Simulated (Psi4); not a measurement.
# Al2H6 ((H2Al-mu-H)2) at KMLYP/def2-QZVPP (density fitting), part 2 of 2

Psi4 1.11. Earlier steps stand in the parts before.

### 3 The distorted shape at the same level

The input, al2h6.xyz:

```xyz
8
Al2H6
Al    -0.314922    -0.302690    -0.410338
H     -0.405500     1.657990    -2.182450
H     -1.010442    -1.672560    -0.647058
H     -0.676772     0.111700     1.344822
Al     0.442708    -1.213010     1.892762
H      1.193768    -1.003500     3.238532
H     -0.261062    -2.548280     1.521932
H      1.293308    -0.681170     0.349772
```

The input, al2h6.py:

```python
import psi4

psi4.set_memory(1600000000)
psi4.set_num_threads(1)
psi4.set_output_file('run.log', False)

with open('al2h6.xyz') as f:
    atoms = ''.join(f.readlines()[2:])
mol = psi4.geometry('0 1\n' + atoms + 'symmetry c1\nno_reorient\nno_com')

psi4.set_options({
    'basis': 'def2-QZVPP',
    'reference': 'rks',
    'scf_type': 'df',
})

E, wfn = psi4.energy('KMLYP', return_wfn=True)
psi4.oeprop(wfn, 'QUADRUPOLE', 'MAYER_INDICES')
print(f'total energy {E:.8f} hartree = {E * 27.211386:.5f} eV')
```

Command:

```bash
$ python al2h6.py
```

run.log:

```text
h
    h
    h

    -----------------------------------------------------------------------

    Memory:     1.5 GiB
    Threads:    1
                ecpint, einsums, f̶o̶r̶t̶e̶, gauxc, gcp, g̶d̶m̶a̶, geometric, g̶p̶u̶_̶d̶f̶c̶c̶,
                i̶n̶t̶e̶g̶r̶a̶t̶o̶r̶x̶x̶, i̶p̶i̶, libefp, m̶d̶i̶, m̶p̶2̶d̶, m̶r̶c̶c̶, ooo,
                o̶p̶e̶n̶f̶e̶r̶m̶i̶o̶n̶p̶s̶i̶4̶, pcmsolver, p̶s̶i̶4̶f̶o̶c̶k̶c̶i̶, p̶s̶i̶x̶a̶s̶,
                p̶y̶e̶i̶n̶s̶u̶m̶s̶, r̶e̶s̶p̶, s̶i̶m̶i̶n̶t̶, s̶n̶s̶m̶p̶2̶,
                v̶2̶r̶d̶m̶_̶c̶a̶s̶s̶c̶f̶

   => Loading Basis Set <=

    Name: DEF2-QZVPP
    Role: ORBITAL
    Keyword: BASIS

         ---------------------------------------------------------
                                   SCF
                              RKS Reference
                        1 Threads,   1525 MiB Core
         ---------------------------------------------------------

  ==> Geometry <==

    Molecular point group: c1
    Full point group: C1

    Geometry (in Angstrom), charge = 0, multiplicity = 1:

       Center              X                  Y                   Z               Mass
    ------------   -----------------  -----------------  -----------------  -----------------
         AL          -0.314922000000    -0.302690000000    -0.410338000000    26.981538530000
         H           -0.405500000000     1.657990000000    -2.182450000000     1.007825032230
         H           -1.010442000000    -1.672560000000    -0.647058000000     1.007825032230
         H           -0.676772000000     0.111700000000     1.344822000000     1.007825032230
         AL           0.442708000000    -1.213010000000     1.892762000000    26.981538530000
         H            1.193768000000    -1.003500000000     3.238532000000     1.007825032230
         H           -0.261062000000    -2.548280000000     1.521932000000     1.007825032230
         H            1.293308000000    -0.681170000000     0.349772000000     1.007825032230

  Running in c1 symmetry.

  Rotational constants: A =      0.89722  B =      0.09695  C =      0.09009 [cm^-1]
  Rotational constants: A =  26897.91179  B =   2906.56151  C =   2700.84086 [MHz]
  Nuclear repulsion =   75.669701592571471

  Charge       = 0
  Multiplicity = 1
  Electrons    = 32
  Nalpha       = 16
  Nbeta        = 16

  ==> Algorithm <==

  SCF Algorithm Type is DF.
  DIIS enabled.
  MOM disabled.
  Fractional occupation disabled.
  Guess Type is SAD.
  Energy threshold   = 1.00e-06
  Density threshold  = 1.00e-06
  Integral threshold = 1.00e-12

  ==> Primary Basis <==

  Basis Set: DEF2-QZVPP
    Blend: DEF2-QZVPP
    Number of shells: 104
    Number of basis functions: 320
    Number of Cartesian functions: 382
    Spherical Harmonics?: true
    Max angular momentum: 4

  ==> DFT Potential <==

   => LibXC <=

    Version 7.1.2

   => Composite Functional: KMLYP <=

    KMLYP Hyb-GGA Exchange-Correlation Functional

    Deriv               =              1
    GGA                 =           TRUE
    Meta                =          FALSE

    Exchange Hybrid     =           TRUE
    MP2 Hybrid          =          FALSE

   => Exchange Functionals <=

    0.4430   Slater exchange

   => Exact (HF) Exchange <=

    0.5570               HF

   => Correlation Functionals <=

    0.5520   Vosko, Wilk & Nusair (VWN5_RPA)
    0.4480   Lee, Yang & Parr

   => LibXC Density Thresholds  <==

    XC_HYB_GGA_XC_KMLYP:  1.00E-15

   => Molecular Quadrature <=

    Radial Scheme          =       TREUTLER
    Pruning Scheme         =           NONE
    Nuclear Scheme         =       TREUTLER

    Blocking Scheme        =         OCTREE
    BS radius alpha        =              1
    Pruning alpha          =              1
    Radial Points          =             75
    Spherical Points       =            302
    Total Points           =         174966
    Total Blocks           =           1382
    Max Points             =            256
    Max Functions          =            298
    Weights Tolerance      =       1.00E-15

   => Loading Basis Set <=

    Name: (DEF2-QZVPP AUX)
    Role: JKFIT
    Keyword: DF_BASIS_SCF

  ==> Integral Setup <==

  DFHelper Memory: AOs need 0.279 GiB; user supplied 0.279 GiB.
  SCF_SUBTYPE=INCORE selected. In-core MEM_DF algorithm will be used.
  Using in-core AOs.

  ==> MemDFJK: Density-Fitted J/K Matrices <==

    J tasked:                   Yes
    K tasked:                   Yes
    wK tasked:                   No
    Memory [MiB]:               285
    Algorithm:                 Core
    Schwarz Cutoff:           1E-12
    Mask sparsity (%):       7.5566
    Fitting Condition:        1E-10

   => Auxiliary Basis Set <=

  Basis Set: (DEF2-QZVPP AUX)
    Blend: DEF2-UNIVERSAL-JKFIT
    Number of shells: 112
    Number of basis functions: 364
    Number of Cartesian functions: 430
    Spherical Harmonics?: true
    Max angular momentum: 4

  Cached 50.0% of DFT collocation blocks in 0.554 [GiB].

  Minimum eigenvalue in the overlap matrix is 9.6631189167E-05.
  Reciprocal condition number of the overlap matrix is 1.0953668244E-05.
    Using symmetric orthogonalization.

  ==> Pre-Iterations <==

  SCF Guess: Superposition of Atomic Densities via on-the-fly atomic UHF (no occupation information).

   -------------------------
    Irrep   Nso     Nmo
   -------------------------
     A        320     320
   -------------------------
    Total     320     320
   -------------------------

  ==> Iterations <==

                           Total Energy        Delta E     RMS |[F,P]|

   @DF-RKS iter SAD:  -487.22702644757618   -4.87227e+02   0.00000e+00
   @DF-RKS iter   1:  -487.82554513817303   -5.98519e-01   8.71780e-04 DIIS/ADIIS
   @DF-RKS iter   2:  -487.85560175207979   -3.00566e-02   4.34598e-04 DIIS/ADIIS
   @DF-RKS iter   3:  -487.86426790459609   -8.66615e-03   3.88761e-05 DIIS
   @DF-RKS iter   4:  -487.86446453598160   -1.96631e-04   1.90118e-05 DIIS
   @DF-RKS iter   5:  -487.86449936152701   -3.48255e-05   2.75282e-06 DIIS
   @DF-RKS iter   6:  -487.86450001380189   -6.52275e-07   6.55029e-07 DIIS
  Energy and wave function converged.

  ==> Post-Iterations <==

   Electrons on quadrature grid:
      Ntotal   =   31.9999747729 ; deviation = -2.523e-05

    Orbital Energies [Eh]
    ---------------------

    Doubly Occupied:

       1A    -57.091950     2A    -57.047255     3A     -4.543258
       4A     -4.505940     5A     -3.000603     6A     -2.999051
       7A     -2.997507     8A     -2.963612     9A     -2.961642
      10A     -2.959652    11A     -0.619271    12A     -0.474999
      13A     -0.434374    14A     -0.429487    15A     -0.394282
      16A     -0.309904

    Virtual:

      17A     -0.070709    18A     -0.031175    19A      0.009326
      20A      0.010873    21A      0.016822    22A      0.030426
      23A      0.054961    24A      0.060521    25A      0.067098
      26A      0.072584    27A      0.079485    28A      0.109224
      29A      0.114404    30A      0.119946    31A      0.132783
      32A      0.152470    33A      0.159291    34A      0.171734
      35A      0.190001    36A      0.214602    37A      0.218568
      38A      0.220745    39A      0.236218    40A      0.241130
      41A      0.261633    42A      0.286718    43A      0.289971
      44A      0.304104    45A      0.318143    46A      0.352097
      47A      0.376209    48A      0.390423    49A      0.395166
      50A      0.417110    51A      0.418556    52A      0.454467
      53A      0.462905    54A      0.463808    55A      0.469103
      56A      0.480024    57A      0.489763    58A      0.509310
      59A      0.510581    60A      0.513818    61A      0.529526
      62A      0.540671    63A      0.561248    64A      0.564398
      65A      0.576099    66A      0.584077    67A      0.586829
      68A      0.594010    69A      0.611128    70A      0.625043
      71A      0.651970    72A      0.677796    73A      0.678864
      74A      0.694236    75A      0.715159    76A      0.723031
      77A      0.753428    78A      0.798605    79A      0.811941
      80A      0.827038    81A      0.828755    82A      0.852209
      83A      0.901210    84A      0.910113    85A      0.937480
      86A      0.942676    87A      0.951213    88A      0.984980
      89A      1.002210    90A      1.031970    91A      1.034047
      92A      1.051221    93A      1.077744    94A      1.147117
      95A      1.159070    96A      1.168570    97A      1.189086
      98A      1.197007    99A      1.241735   100A      1.277334
     101A      1.294345   102A      1.333440   103A      1.338084
     104A      1.355645   105A      1.360880   106A      1.377802
     107A      1.387873   108A      1.393355   109A      1.405482
     110A      1.415936   111A      1.429358   112A      1.443144
     113A      1.510171   114A      1.511973   115A      1.517918
     116A      1.523370   117A      1.570798   118A      1.605272
     119A      1.630515   120A      1.639784   121A      1.642548
     122A      1.645421   123A      1.679993   124A      1.682940
     125A      1.696935   126A      1.706954   127A      1.713727
     128A      1.743677   129A      1.750941   130A      1.767003
     131A      1.799439   132A      1.817362   133A      1.830943
     134A      1.841767   135A      1.867572   136A      1.868018
     137A      1.916928   138A      1.925157   139A      1.965113
     140A      2.027925   141A      2.028373   142A      2.045482
     143A      2.061323   144A      2.081120   145A      2.125955
     146A      2.160006   147A      2.172950   148A      2.187492
     149A      2.194792   150A      2.261399   151A      2.278587
     152A      2.281382   153A      2.346863   154A      2.363737
     155A      2.376977   156A      2.402618   157A      2.404684
     158A      2.446534   159A      2.463379   160A      2.465523
     161A      2.488452   162A      2.509568   163A      2.552608
     164A      2.557902   165A      2.604311   166A      2.632578
     167A      2.674639   168A      2.682074   169A      2.712980
     170A      2.722222   171A      2.762550   172A      2.766344
     173A      2.800062   174A      2.825887   175A      2.854585
     176A      2.890955   177A      2.899111   178A      2.922969
     179A      2.929503   180A      2.958675   181A      2.976961
     182A      2.992621   183A      3.048316   184A      3.075367
     185A      3.112817   186A      3.168489   187A      3.195432
     188A      3.225829   189A      3.233483   190A      3.276895
     191A      3.287617   192A      3.315304   193A      3.324106
     194A      3.352796   195A      3.380547   196A      3.401338
     197A      3.417398   198A      3.445877   199A      3.538898
     200A      3.601345   201A      4.102539   202A      4.355535
     203A      4.464671   204A      4.507276   205A      4.541525
     206A      4.606660   207A      4.638222   208A      4.651250
     209A      4.756707   210A      4.841102   211A      4.865682
     212A      4.949947   213A      5.425568   214A      5.746785
     215A      5.812751   216A      5.882264   217A      5.924643
     218A      5.931645   219A      5.938146   220A      5.951593
     221A      5.952353   222A      5.955624   223A      5.959929
     224A      5.961280   225A      5.974804   226A      5.984364
     227A      5.993264   228A      5.998916   229A      6.007191
     230A      6.028081   231A      6.056254   232A      6.062691
     233A      6.080563   234A      6.107923   235A      6.110755
     236A      6.147501   237A      6.158948   238A      6.176569
     239A      6.184414   240A      6.194575   241A      6.213684
     242A      6.224245   243A      6.248685   244A      6.270639
     245A      6.293410   246A      6.324842   247A      6.328327
     248A      6.342984   249A      6.351582   250A      6.410259
     251A      6.438683   252A      6.456612   253A      6.468318
     254A      6.496789   255A      6.543021   256A      6.570785
     257A      6.588989   258A      6.644798   259A      6.672021
     260A      6.770698   261A      7.701047   262A      7.719594
     263A      7.798385   264A      7.849549   265A      7.881380
     266A      7.929167   267A      7.949985   268A      7.983675
     269A      8.000828   270A      8.004395   271A      8.016804
     272A      8.048900   273A      8.078541   274A      8.099123
     275A      8.112868   276A      8.137484   277A      8.147632
     278A      8.155982   279A      8.162148   280A      8.188316
     281A      8.239166   282A      8.252979   283A      8.266410
     284A      8.271990   285A      8.286357   286A      8.356828
     287A      8.376831   288A      8.389912   289A      8.455716
     290A      8.475143   291A      8.479187   292A      8.490750
     293A      8.499375   294A      8.561044   295A      8.610592
     296A      8.640782   297A      8.699871   298A      8.728124
     299A      8.747149   300A      8.763416   301A      8.801254
     302A      8.822713   303A      8.862679   304A      8.908938
     305A      8.960073   306A      9.056717   307A      9.063970
     308A      9.102963   309A      9.112902   310A      9.198533
     311A      9.248109   312A      9.279776   313A      9.383382
     314A      9.442718   315A     13.206631   316A     13.416890
     317A     46.598318   318A     46.803592   319A    256.175525
     320A    256.508268

    Final Occupation by Irrep:
              A
    DOCC [    16 ]
    NA   [    16 ]
    NB   [    16 ]

  @DF-RKS Final Energy:  -487.86450001380189

   => Energetics <=

    Nuclear Repulsion Energy =             75.6697015925714709
    One-Electron Energy =                -827.4508435648015165
    Two-Electron Energy =                 281.4925542337203410
    DFT Exchange-Correlation Energy =     -17.5759122752922465
    Empirical Dispersion Energy =           0.0000000000000000
    VV10 Nonlocal Energy =                  0.0000000000000000
    Total Energy =                       -487.8645000138018872

Computation Completed

Properties will be evaluated at   0.000000,   0.000000,   0.000000 [a0]

Properties computed using the SCF density matrix

 Multipole Moments:

 ------------------------------------------------------------------------------------
     Multipole            Electronic (a.u.)      Nuclear  (a.u.)        Total (a.u.)
 ------------------------------------------------------------------------------------

 L = 1.  Multiply by 2.5417464519 to convert [e a0] to [Debye]
 Dipole X            :         -3.1829594            3.3911475            0.2081882
 Dipole Y            :         44.6918932          -45.0509197           -0.3590265
 Dipole Z            :        -42.5639914           43.2691763            0.7051849
 Magnitude           :                                                    0.8182469

 ------------------------------------------------------------------------------------

	total time  =         28 seconds =       0.47 minutes

Properties will be evaluated at   0.000000,   0.000000,   0.000000 [a0]
OEProp: No title given, name of density matrix used for the following properties is 'SCF density'

 Multipole Moments:

 ------------------------------------------------------------------------------------
     Multipole            Electronic (a.u.)      Nuclear  (a.u.)        Total (a.u.)
 ------------------------------------------------------------------------------------

 L = 1.  Multiply by 2.5417464519 to convert [e a0] to [Debye]
 Dipole X            :         -3.1829594            3.3911475            0.2081882
 Dipole Y            :         44.6918932          -45.0509197           -0.3590265
 Dipole Z            :        -42.5639914           43.2691763            0.7051849
 Magnitude           :                                                    0.8182469

 L = 2.  Multiply by 1.3450342976 to convert [e a0^2] to [Debye ang]
 Quadrupole XX       :        -53.5701485           30.8771611          -22.6929875
 Quadrupole XY       :         21.1732624          -22.1886207           -1.0153582
 Quadrupole XZ       :        -62.5525764           61.1470210           -1.4055554
 Quadrupole YY       :       -147.9464299          120.8547932          -27.0916367
 Quadrupole YZ       :        138.0736213         -135.6468710            2.4267503
 Quadrupole ZZ       :       -271.5623540          245.2573531          -26.3050010
 Traceless XX        :        104.1228290         -101.4526080            2.6702209
 Traceless YY        :          9.7465476          -11.4749759           -1.7284283
 Traceless ZZ        :       -113.8693765          112.9275839           -0.9417926

 ------------------------------------------------------------------------------------

  Mayer Bond Indices:

  Irrep: 1 Size: 8 x 8

                 1                   2                   3                   4                   5

    1     0.00000000000000     0.90387848420545     0.95134779243730     0.48333746072452     0.37202693244168
    2     0.90387848420545     0.00000000000000     0.02742192407332     0.00285091536907     0.01984696122521
    3     0.95134779243730     0.02742192407332     0.00000000000000     0.00387720808382     0.00423722126655
    4     0.48333746072452     0.00285091536907     0.00387720808382     0.00000000000000     0.46961350943094
    5     0.37202693244168     0.01984696122521     0.00423722126655     0.46961350943094     0.00000000000000
    6     0.00939023281031     0.00144370367406     0.00213015597246     0.00110776864353     0.95540067430730
    7     0.00303620405199     0.00864152772786    -0.00124215100604     0.00223848570902     0.95846586302073
    8     0.50470202957134     0.00319595192560     0.00419944525693     0.01287960332722     0.44769571765386

                 6                   7                   8

    1     0.00939023281031     0.00303620405199     0.50470202957134
    2     0.00144370367406     0.00864152772786     0.00319595192560
    3     0.00213015597246    -0.00124215100604     0.00419944525693
    4     0.00110776864353     0.00223848570902     0.01287960332722
    5     0.95540067430730     0.95846586302073     0.44769571765386
    6     0.00000000000000     0.00913726552046     0.00111679236196
    7     0.00913726552046     0.00000000000000     0.00203286639141
    8     0.00111679236196     0.00203286639141     0.00000000000000

  Atomic Valences:

 #  #
 Irrep: 1
      1:    3.227719136242583
      2:    0.967279468200562
      3:    0.991971596084328
      4:    0.975904951288121
      5:    3.227286879346269
      6:    0.979726593290082
      7:    0.982310061415447
      8:    0.975822406488325
```

The script printed:

```text
total energy -487.86450001 hartree = -13275.46923 eV
```

Wall time 30 s (1 thread of Intel Xeon Platinum 8375C at 2.90GHz (Ice Lake), shared host); peak memory 1.1 GiB.

### 4 What came out

What follows sums up all 2 parts.

Level: KMLYP/def2-QZVPP (density fitting).

| quantity | value |
| --- | --- |
| first shape: total energy | -487.96616 Eh |
| first shape: dipole moment | 1.00 D |
| first shape: HOMO energy | -9.89 eV |
| first shape: LUMO energy | -0.54 eV |
| first shape: HOMO–LUMO gap | 9.35 eV |
| distorted shape: total energy | -487.86450 Eh |
| distorted shape: dipole moment | 2.08 D |
| distorted shape: HOMO energy | -8.43 eV |
| distorted shape: LUMO energy | -1.92 eV |
| distorted shape: HOMO–LUMO gap | 6.51 eV |
| energy change with the Al1–H2 bond stretched from 1.556 to 2.644 Å | 2.766 eV |

With the Al1–H2 bond stretched from 1.556 to 2.644 Å the energy rises by 2.77 eV (267 kJ/mol). The first shape isn't relaxed at this level, so the change isn't measured from a minimum.
